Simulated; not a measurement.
Reaction: C4H6 (but-2-yne, SMILES CC#CC) → CH3 (SMILES [CH3], doublet) + C3H3 (SMILES [C]#CC, doublet) (the C-C bond breaks)
Each species at its own B3LYP-D3(BJ)/def2-TZVP minimum. B3LYP bends the carbon chain of C3H3, a radical with close-lying sigma and pi states that is expected to be linear. All levels use this bent geometry, so the smallest differences between them may depend on it.

Quantity: bond dissociation energy (electronic), in kcal/mol. Open shells are spin-unrestricted; no spin-orbit coupling. CBS(X,Y): correlation extrapolated as X^-3, Hartree-Fock from the larger set. A bracket is a step between two methods taken in the basis named. Functionals run without relativity, which enters their misses. 'core' is core correlation in cc-pwCVTZ, 'X2C' scalar relativity in cc-pVTZ-DK, both at CCSD(T). The UHF reference of C3H3 ([C]#CC, doublet) is spin-contaminated (<S^2> up to 0.09 over the pure value in the sets run). The determinant of C3H3 ([C]#CC, doublet) is a saddle point of the SCF energy; a lower one exists, which strains HF and MP2.

CCSD(T)/CBS(cc-pVTZ,cc-pVQZ) + [CCSDT(Q) - CCSD(T)]/cc-pVDZ + core + X2C gives 131.8 kcal/mol.

Question: What does PBE/def2-TZVPD give here, and how do the other levels compare?

Answer: PBE gives 131.0 kcal/mol, 0.8 kcal/mol below it. Differences of the others: r2SCAN/def2-TZVPD -6.7; B3LYP/def2-TZVPD -4.5; PBE0/def2-TZVPD 0.2; CCSD(T)/CBS(cc-pVTZ,cc-pVQZ) + core + X2C 0.5 kcal/mol.
